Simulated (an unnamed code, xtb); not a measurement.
Breaking the S1–H2 bond in H2S (SMILES S) (multiplicity 1 held, fragments rigid). Energies count from the point at 1.343 Å.
Geometry at that point (charge 0, multiplicity 1):
```xyz
3

S     -0.00037     0.10311     0.00000
H     -0.96731    -0.82833     0.00000
H      0.97319    -0.82142     0.00000
```

R- and RO- levels are restricted; in cc, def2 and unpolarised 6-31G sets they are followed outwards from rest. Unrestricted levels (U-) break spin symmetry where that is lower. Levels need not reach the same state.

Codes used: the unnamed code with Gaussian orbitals; xtb for the GFN methods. Values without a source in brackets are computed. The GFN methods have no spin term and hold the electronic entropy of 300 K.

**Question.** One of these levels gives 785.7 kJ/mol for the energy at R = 4.296 Å. Name it.
A. R-HF/cc-pV(D+d)Z
B. GFN2-xTB
C. U-HF/cc-pV(D+d)Z

**Answer.** A, R-HF/cc-pV(D+d)Z. The others give 412.5 (GFN2-xTB), 284.0 (U-HF/cc-pV(D+d)Z)

Doubts at one or more of the structures used: a restricted determinant that unrestricted orbitals would lower (R-HF/cc-pV(D+d)Z); a spin-contaminated determinant (U-HF/cc-pV(D+d)Z).
